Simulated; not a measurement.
# CH4N2S: rigid scan of one bond length

Wanted for CH4N2S: a rigid scan of one bond length.

All numbers are computed with an electronic-structure code through its Python package. Level of theory: r2SCAN/def2-SVP.

## (1) The system

Bond lengths: N1–C2 1.219 Å, C2–N3 1.317 Å, C2–S4 1.693 Å, N1–H5 1.071 Å, N3–H6 1.042 Å, N3–H7 1.048 Å, S4–H8 1.316 Å. Angles: N1–C2–N3 121.5°, N1–C2–S4 122.1°, N3–C2–S4 116.3°, C2–N1–H5 108.9°, C2–N3–H6 112.5°, C2–N3–H7 117.4°, H6–N3–H7 109.3°, C2–S4–H8 97.8°.

ch4n2s.xyz, read by the script:

```xyz
8

N    -0.82660    1.23080   -0.35470
C    -0.24170    0.19840   -0.07710
N     0.86950    0.20510    0.62970
S    -0.76060   -1.30990   -0.64450
H    -1.69620    0.99220   -0.93250
H     1.28300    1.15740    0.71420
H     1.61840   -0.47430    0.35580
H    -0.15370   -2.05680    0.25320
```

## (2) The code

Contents of ch4n2s_scan.py:

```python
import dft as az
import matplotlib.pyplot as plt
import numpy as np

BASIS_SET = 'def2-SVP'
XC = 'r2scan'


def main() -> None:
    molecule = az.Crystal.molecule_from_extxyz('ch4n2s.xyz')

    symbols = [site.symbol for site in molecule.cartesian_sites]
    start = np.array([site.position_ang for site in molecule.cartesian_sites])
    axis = (start[4] - start[0]) / np.linalg.norm(start[4] - start[0])
    moving = [4]
    lengths, energies = [0.942, 0.985, 1.028, 1.071, 1.114, 1.157, 1.199, 1.264], []
    for length in lengths:
        xyz = start.copy()
        xyz[moving] += (length - np.linalg.norm(start[4] - start[0])) * axis
        point = az.Crystal.molecule()
        for symbol, xyz in zip(symbols, xyz):
            point = point.atom(symbol, xyz.tolist())
        calculation = (
            point.calculation()
            .basis(gaussian=BASIS_SET)
            .functional(XC)
        )
        report = calculation.run().report
        energies.append(report['free_energy_ev'])
        print(f'r = {length:6.3f} A  E = {energies[-1]:.5f} eV  <S^2> = {abs(report["mean_field"]["state"]["spin_squared"]):.3f}')

    fit = np.polynomial.Polynomial.fit(lengths, np.array(energies) - min(energies), 4).convert()
    roots = [r.real for r in fit.deriv().roots() if abs(r.imag) < 1e-9 and fit.deriv(2)(r.real) > 0]
    r_e = min(roots, key=lambda r: abs(r - lengths[int(np.argmin(energies))]))
    print(f'minimum of the fit at {r_e:.4f} A, force constant {fit.deriv(2)(r_e):.2f} eV/A^2')
    plt.figure(figsize=(4.5, 3))
    plt.plot(lengths, np.array(energies) - min(energies), 'o-')
    plt.xlabel('bond length (A)')
    plt.ylabel('E - E(min) (eV)')
    plt.tight_layout()
    plt.savefig('scan.png', dpi=100)


if __name__ == '__main__':
    main()
```

## (3) What the engine is handed

The engine receives this input (first run):

```yaml
crystal:
  periodic: [false, false, false]
  atoms:
    - { symbol: "N", position_ang: [-0.8266, 1.2308, -0.3547] }
    - { symbol: C, position_ang: [-0.2417, 0.1984, -0.0771] }
    - { symbol: "N", position_ang: [0.8695, 0.2051, 0.6297] }
    - { symbol: S, position_ang: [-0.7606, -1.3099, -0.6445] }
    - { symbol: H, position_ang: [-1.5914762811447372, 1.0209339918570213, -0.8629170138516894] }
    - { symbol: H, position_ang: [1.283, 1.1574, 0.7142] }
    - { symbol: H, position_ang: [1.6184, -0.4743, 0.3558] }
    - { symbol: H, position_ang: [-0.1537, -2.0568, 0.2532] }
basis:
  gaussian:
    orbitals: def2-SVP
hamiltonian:
  xc: r2scan
```

## (4) Launch

On the command line:

```
> python ch4n2s_scan.py
```

What it wrote:

```text
r =  0.942 A  E = -14907.21217 eV  <S^2> = 0.000
r =  0.985 A  E = -14907.34430 eV  <S^2> = 0.000
r =  1.028 A  E = -14907.37529 eV  <S^2> = 0.000
r =  1.071 A  E = -14907.32969 eV  <S^2> = 0.000
r =  1.114 A  E = -14907.22671 eV  <S^2> = 0.000
r =  1.157 A  E = -14907.08134 eV  <S^2> = 0.000
r =  1.199 A  E = -14906.90973 eV  <S^2> = 0.000
r =  1.264 A  E = -14906.60599 eV  <S^2> = 0.000
minimum of the fit at 1.0222 A, force constant 43.12 eV/A^2
```

It took 22 s on 1 thread of Intel Xeon Platinum 8488C (Sapphire Rapids), shared host; peak memory 0.23 GiB.

## (5) What changed from run to run

The engine's inputs for some of the other runs:

Run 3, against run 1:

```diff
@@ -8 +8 @@
-    - { symbol: H, position_ang: [-1.5914762811447372, 1.0209339918570213, -0.8629170138516894] }
+    - { symbol: H, position_ang: [-1.661305750548609, 1.0017742501369615, -0.9093147454772152] }
```

Run 4, against run 1:

```diff
@@ -8 +8 @@
-    - { symbol: H, position_ang: [-1.5914762811447372, 1.0209339918570213, -0.8629170138516894] }
+    - { symbol: H, position_ang: [-1.6962204852505451, 0.9921943792769318, -0.9325136112899781] }
```

Run 7, against run 1:

```diff
@@ -8 +8 @@
-    - { symbol: H, position_ang: [-1.5914762811447372, 1.0209339918570213, -0.8629170138516894] }
+    - { symbol: H, position_ang: [-1.8001527187818895, 0.9636775543912617, -1.0015707002209933] }
```

Lines on the test bed's own set-up are left out of the output.

## (6) Run by run

From the records of these 8 runs:

| run | distance (Å) | energy from run 3 (eV) | SCF cycles | CPU time (s) |
| --- | --- | --- | --- | --- |
| 1 | 0.94 | 0.1631 | 17 | 2 |
| 2 | 0.98 | 0.0310 | 17 | 2.2 |
| 3 | 1.03 | 0.0000 | 17 | 2 |
| 4 | 1.07 | 0.0456 | 17 | 3 |
| 5 | 1.11 | 0.1486 | 17 | 3 |
| 6 | 1.16 | 0.2939 | 17 | 2.9 |
| 7 | 1.20 | 0.4656 | 17 | 2.6 |
| 8 | 1.26 | 0.7693 | 17 | 2.9 |

## (7) Outcome

| quantity | value |
| --- | --- |
| bond length at the fit's minimum | 1.0222 Å |
| runs compared | 8 |
| range of energy | 0.769 eV |
| lowest point, distance (Å) | 1.03 |

**Reading.** The lowest point, at 1.03, lies inside the range. The ends stand 0.163 and 0.769 eV above it. The distance scanned is the script's pair 0, 4. Notes:
- The rest of the molecule is held rigid at a force-field or estimated start geometry, and the basis set is modest; single-reference methods fail as a bond breaks.
- The orbitals are restricted, so S² is zero by construction.
